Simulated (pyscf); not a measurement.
This saddle point was located with ωB97X-D3(BJ)/def2-SVP in PySCF.

```
N
C 1 1.4603
H 2 1.1002 1 108.09
H 2 1.1080 3 106.07 1 -117.52
C 1 1.4633 2 115.31 3 -171.52
H 5 1.1020 1 109.61 2 138.64
H 5 1.1048 6 105.79 1 116.54
C 2 1.5286 3 108.86 4 -117.25
H 8 1.1011 2 111.98 3 173.77
H 8 1.1021 9 107.47 2 121.26
H 8 1.1021 9 108.04 10 116.67
C 5 1.5294 6 108.78 7 117.83
H 12 1.0998 5 111.73 6 -177.86
H 12 1.1010 13 108.01 5 121.50
H 12 1.1025 13 108.16 14 116.38
Si 1 1.7365 2 120.62 3 -1.63
H 16 1.4914 1 123.74 2 -99.68
H 16 1.5081 17 103.21 1 -110.43
O 16 1.9017 17 108.42 18 -94.86
H 19 0.9691 16 115.08 17 163.28
H 19 1.1356 20 116.03 16 -83.24
H 21 1.1279 19 137.51 20 119.75
```

Surface: singlet, charge 0. Lowest wavenumbers (cm⁻¹): 1245i, 64, 70, 118, 147.

Q: Which two sides does it connect, and which bonds change?

A: H₃C–CH₂–N(SiH₃)–CH₂–CH₃ + H₂O <-> H₃C–CH₂–N(CH₂–CH₃)–SiH₂–OH + H₂, a four-centre exchange read from left to right: H–Si, H–O broken and O–Si, H–H formed. At ωB97M-D3(BJ)/def2-TZVP it lies +125.0 kJ/mol from the left side and +220.4 kJ/mol from the right (each side as separated species at their lowest minima found). One saddle was located; it need not be the lowest between these sides.
